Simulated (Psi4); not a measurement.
# UHF/cc-pVTZ run of BNH2 (SMILES B[N])

What is the vertical ionisation energy of BNH2 at UHF/cc-pVTZ? 

The calculation is run with Psi4 1.11.

3 further runs of the same task are left out: 3 set aside as unsound or not needed.

### 1 Starting point

BNH2: 4 atoms, total charge 0, spin state triplet. SMILES: `B[N]`. The shape is that of a GFN2-xTB optimisation.

Bond lengths: B1–N2 1.312 Å, B1–H3 1.184 Å, B1–H4 1.184 Å. Angles: N2–B1–H3 118.7°, N2–B1–H4 118.7°, H3–B1–H4 122.6°.

### 2 Energy and gradient at UHF/cc-pVTZ

bh2n.dat

```
memory 1600 MB

molecule system {
  0 3
  B     -0.035750     0.006580    -0.023930
  N      1.041780    -0.191660     0.697680
  H     -1.056920    -0.473990     0.334600
  H      0.050890     0.659060    -1.008340
  symmetry c1
}

set basis cc-pVTZ
set reference uhf
set puream true
set e_convergence 1e-09
set d_convergence 1e-08
set scf_type pk
set maxiter 200

e_tot, wfn = gradient("hf", return_wfn=True)
oeprop(wfn, "MULLIKEN_CHARGES", "WIBERG_LOWDIN_INDICES", "DIPOLE")
```

On the command line:

```
$ psi4 bh2n.dat bh2n.out -n 1
```

bh2n.out:

```text
[...]
  Running in c1 symmetry.
[...]
  Nuclear repulsion =   22.289479004370790
[...]
  Multiplicity = 3
[...]
  Nalpha       = 8
  Nbeta        = 6
[...]
    Number of basis functions: 88
[...]
   @UHF iter   1:   -80.09671517369580   -9.46354e-01   3.17963e-03 DIIS/ADIIS
[...]
   @UHF iter  17:   -80.19722623134642    1.98668e-11   2.73050e-09 DIIS
[...]
   @S^2 Observed:                2.061641331E+00
[...]
  @UHF Final Energy:   -80.19722623134642
   => Energetics <=
    Nuclear Repulsion Energy =             22.2894790043707900
    One-Electron Energy =                -151.7214154665906563
    Two-Electron Energy =                  49.2347102308734605
    Total Energy =                        -80.1972262313464199
  UHF NO Occupations:
  HONO-2 :    6  A 1.9752790
  HONO-1 :    7  A 1.0000000
[...]
  -Total Gradient:
     Atom            X                  Y                   Z
    ------   -----------------  -----------------  -----------------
       1        0.059055281968    -0.010864613481     0.039554631336
       2       -0.057255412567     0.010532979438    -0.038344127127
       3        0.001178874680     0.002291117893    -0.003123924679
       4       -0.002978744081    -0.001959483850     0.001913420470
[...]
 Multipole Moments:
 ------------------------------------------------------------------------------------
     Multipole            Electronic (a.u.)      Nuclear  (a.u.)        Total (a.u.)
 ------------------------------------------------------------------------------------
 L = 1.  Multiply by 2.5417464519 to convert [e a0] to [Debye]
 Dipole X            :          1.4813634           -1.3599169            0.1214465
 Dipole Y            :         -0.2725191            0.2501732           -0.0223459
 Dipole Z            :          0.9920895           -0.9107535            0.0813360
 Magnitude           :                                                    0.1478653
[...]
  Mulliken Charges: (a.u.)
   Center  Symbol    Alpha    Beta     Spin     Total
       1     B     2.37810  2.64623 -0.26813 -0.02432
       2     N     4.50367  2.49608  2.00759  0.00025
       3     H     0.55912  0.42884  0.13027  0.01204
       4     H     0.55912  0.42884  0.13027  0.01204
   Total alpha =  8.00000, Total beta =  6.00000, Total charge =  0.00000
  Wiberg Bond Indices using Orthogonal Lowdin Orbitals:
  Total Bond Index:
  Irrep: 1 Size: 4 x 4
[...]
```

It took 11 s on 1 thread of Intel Xeon Platinum 8488C (Sapphire Rapids), shared host; peak memory 0.33 GiB.

### 3 The doublet cation

job.py

```python
import psi4

psi4.set_memory(1600000000)
psi4.set_num_threads(1)
psi4.core.set_output_file('psi4.out', False)

m = psi4.geometry("""
1 2
B     -0.06755771     0.01243440    -0.04522115
N      1.96867888    -0.36218491     1.31842412
H     -1.99728934    -0.89571129     0.63230236
H      0.09616816     1.24544290    -1.90548644
units bohr
symmetry c1
no_reorient
no_com
""")

options = {'basis': 'cc-pVTZ', 'reference': 'uhf', 'puream': True, 'e_convergence': 1e-09, 'd_convergence': 1e-08, 'scf_type': 'pk', 'maxiter': 200}
psi4.set_options(options)

e, wfn = psi4.gradient("scf", return_wfn=True)
psi4.oeprop(wfn, "WIBERG_LOWDIN_INDICES", "DIPOLE", "QUADRUPOLE")
print('gradient / Eh bohr^-1')
print(e.np.round(6))
print(f'energy = {wfn.energy():.10f} Eh')
for k, v in sorted(psi4.core.scalar_variables().items()):
    print(f'{k:45s} {v:18.10f}')
```

On the command line:

```
$ python job.py
```

psi4.out, shortened:

```text
[...]
  Running in c1 symmetry.
[...]
  Nuclear repulsion =   22.289479010899896
[...]
  Multiplicity = 2
[...]
  Nalpha       = 7
  Nbeta        = 6
[...]
    Number of basis functions: 88
[...]
   @UHF iter   1:   -79.68606524181926   -5.35704e-01   2.74264e-03 ADIIS/DIIS
[...]
   @UHF iter  31:   -79.77711980889114   -7.92681e-11   4.63625e-09 DIIS
[...]
   @S^2 Observed:                1.348681069E+00
[...]
  @UHF Final Energy:   -79.77711980889114
   => Energetics <=
    Nuclear Repulsion Energy =             22.2894790108998961
    One-Electron Energy =                -147.0095584598183791
    Two-Electron Energy =                  44.9429596400273326
    Total Energy =                        -79.7771198088911433
  UHF NO Occupations:
  HONO-2 :    5  A 1.9838861
  HONO-1 :    6  A 1.6724166
[...]
  -Total Gradient:
     Atom            X                  Y                   Z
    ------   -----------------  -----------------  -----------------
       1       -0.048788640745     0.008976458655    -0.032673051119
       2        0.009267034363    -0.001706019811     0.006206574967
       3        0.031794858957     0.008672074801    -0.001353548270
       4        0.007726747425    -0.015942513645     0.027820024422
[...]
 Multipole Moments:
 ------------------------------------------------------------------------------------
     Multipole            Electronic (a.u.)      Nuclear  (a.u.)        Total (a.u.)
 ------------------------------------------------------------------------------------
 L = 1.  Multiply by 2.5417464519 to convert [e a0] to [Debye]
 Dipole X            :        -11.3389144           11.5418424            0.2029280
 Dipole Y            :          2.0860678           -2.1233908           -0.0373230
 Dipole Z            :         -7.5937892            7.7296790            0.1358898
 Magnitude           :                                                    0.2470604
 L = 2.  Multiply by 1.3450342976 to convert [e a0^2] to [Debye ang]
 Quadrupole XX       :        -35.8781561           31.1511090           -4.7270471
 Quadrupole XY       :          3.4394066           -3.0866141            0.3527925
[...]
```

On the terminal:

```text
gradient / Eh bohr^-1
[[-0.048789  0.008976 -0.032673]
 [ 0.009267 -0.001706  0.006207]
 [ 0.031795  0.008672 -0.001354]
 [ 0.007727 -0.015943  0.02782 ]]
energy = -79.7771198089 Eh
CURRENT ENERGY                                    -79.7771198089
CURRENT REFERENCE ENERGY                          -79.7771198089
DD SOLVATION ENERGY                                 0.0000000000
HF KINETIC ENERGY                                  79.8631389449
HF POTENTIAL ENERGY                              -159.6402587538
HF TOTAL ENERGY                                   -79.7771198089
HF VIRIAL RATIO                                     1.9989229182
NUCLEAR REPULSION ENERGY                           22.2894790109
ONE-ELECTRON ENERGY                              -147.0095584598
PCM POLARIZATION ENERGY                             0.0000000000
PE ENERGY                                           0.0000000000
SCF ITERATION ENERGY                              -79.7771198089
SCF ITERATIONS                                     31.0000000000
SCF TOTAL ENERGY                                  -79.7771198089
TWO-ELECTRON ENERGY                                44.9429596400
```

Run time: 11 s. Hardware: 1 thread of Intel Xeon Platinum 8488C (Sapphire Rapids), shared host; peak memory 0.33 GiB.

### 4 Results

At UHF/cc-pVTZ:

| quantity | value |
| --- | --- |
| triplet BNH2: total energy | -80.19723 Eh |
| triplet BNH2: dipole moment | 0.38 D |
| triplet BNH2: HOMO energy (highest over α and β) | -11.63 eV |
| triplet BNH2: LUMO energy (lowest over α and β) | 0.29 eV |
| triplet BNH2: ⟨S²⟩ | 2.062 |
| triplet BNH2: largest force on an atom | 3.697 eV/Å |
| doublet cation: total energy | -79.77712 Eh |
| doublet cation: HOMO energy (highest over α and β) | -20.54 eV |
| doublet cation: LUMO energy (lowest over α and β) | -10.53 eV |
| doublet cation: ⟨S²⟩ | 1.349 |
| doublet cation: largest force on an atom | 3.055 eV/Å |
| vertical ionisation energy (to the doublet cation) | 11.432 eV |

In words: Removing an electron at fixed nuclei costs 11.43 eV (264 kcal/mol). The largest force (triplet BNH2) is 3.70 eV/Å: the shape isn't a stationary point for this species at this level. ⟨S²⟩ (doublet cation) is 1.35 where a pure doublet has 0.75: the reference is spin-contaminated.
